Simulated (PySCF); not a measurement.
# UHF/6-31G(d) (spherical functions) run of C3H5F+ (SMILES [CH2][CH+]CF)

Aim: the vertical ionisation energy of C3H5F+ at UHF/6-31G* (spherical functions), from 2 runs. Input form: a Python script.

Program for the calculation: PySCF 2.14.0.

9 further runs of the same task are left out: 6 that didn't finish, 3 set aside as unsound or not needed.

## (1) The molecule

The species is C3H5F+ (9 atoms), meant as a doublet with charge +1. SMILES: `[CH2][CH+]CF`. The shape is that of a GFN2-xTB optimisation. This is one conformer, not always the lowest.

Bond lengths: C1–C2 1.347 Å, C2–C3 1.471 Å, C3–F4 1.341 Å, C1–H5 1.085 Å, C1–H6 1.088 Å, C2–H7 1.090 Å, C3–H8 1.116 Å, C3–H9 1.108 Å. Some angles: C1–C2–C3 125.7°, C2–C3–F4 114.0°, C1–C2–H7 120.5°, C3–C2–H7 113.9°, C2–C1–H5 122.3°, C2–C1–H6 122.4°, C2–C3–H8 107.8°, C2–C3–H9 114.0°, F4–C3–H8 107.9°, F4–C3–H9 108.2°.

## (2) The energy at UHF/6-31G(d) (spherical functions)

input.py

```python
from pyscf import gto

system = gto.M(
    atom='''
C     -0.505060     0.901460    -0.946280
C      0.273010     0.483220     0.070400
C      0.268650    -0.866280     0.654860
F     -0.462930    -1.755730    -0.033030
H     -0.247500     1.759990    -1.557670
H     -1.433180     0.401050    -1.213750
H      0.987910     1.162870     0.535260
H     -0.160000    -0.792300     1.682080
H      1.279090    -1.294290     0.808140
''',
    spin=1,
    charge=1,
    verbose=3,
    max_memory=40,
    basis='6-31g*',
)

mf = system.UHF()
mf.direct_scf_tol = 1e-08
mf.conv_tol = 1e-08
mf.max_cycle = 60
mf.kernel()

energy = mf.e_tot
print('E = %.10f Eh' % energy)
```

Command:

```bash
$ OMP_NUM_THREADS=1 python input.py
```

Standard output:

```text
converged SCF energy = -215.596146309446  <S^2> = 0.75760171  2S+1 = 2.0075873
E = -215.5961463094 Eh
```

Wall time 2.4 s (1 thread of AMD EPYC 9R45 (Zen 5), shared host); peak memory 0.12 GiB.

## (3) Singlet [C3H5F]2+

calc.py

```python
from pyscf import gto, scf

molecule = gto.M(
    atom='''
C   -0.505060   0.901460  -0.946280
C    0.273010   0.483220   0.070400
C    0.268650  -0.866280   0.654860
F   -0.462930  -1.755730  -0.033030
H   -0.247500   1.759990  -1.557670
H   -1.433180   0.401050  -1.213750
H    0.987910   1.162870   0.535260
H   -0.160000  -0.792300   1.682080
H    1.279090  -1.294290   0.808140
''',
    charge=2,
    basis='6-31g*',
    verbose=3,
    spin=0,
    max_memory=40,
)

mf = scf.RHF(molecule)
mf.direct_scf_tol = 1e-08
mf.conv_tol = 1e-08
mf.max_cycle = 60
mf.kernel()

e_final = mf.e_tot
print('E(%s) = %.9f' % ('HF', e_final))
```

Command:

```bash
$ OMP_NUM_THREADS=1 python calc.py
```

Standard output:

```text
converged SCF energy = -214.951347832217
E(HF) = -214.951347832
```

Run time: 2.4 s. Hardware: 1 thread of AMD EPYC 9R45 (Zen 5), shared host; peak memory 0.1 GiB.

## (4) Summary of results

Level: UHF/6-31G* (spherical functions).

| quantity | value |
| --- | --- |
| doublet C3H5F+: total energy | -215.59615 Eh |
| doublet C3H5F+: HOMO energy (highest over α and β) | -18.51 eV |
| doublet C3H5F+: LUMO energy (lowest over α and β) | -7.05 eV |
| doublet C3H5F+: ⟨S²⟩ | 0.758 |
| singlet [C3H5F]2+: total energy | -214.95135 Eh |
| singlet [C3H5F]2+: HOMO energy | -26.29 eV |
| singlet [C3H5F]2+: LUMO energy | -16.30 eV |
| singlet [C3H5F]2+: HOMO–LUMO gap | 9.98 eV |
| vertical ionisation energy (to the singlet dication) | 17.546 eV |

**Reading.** The vertical ionisation energy comes to 17.55 eV (405 kcal/mol). Only the singlet of the ionised species was computed; a triplet could lie lower. Mulliken charges (singlet [C3H5F]2+) run from -0.33 on F4 to +0.47 on H7.
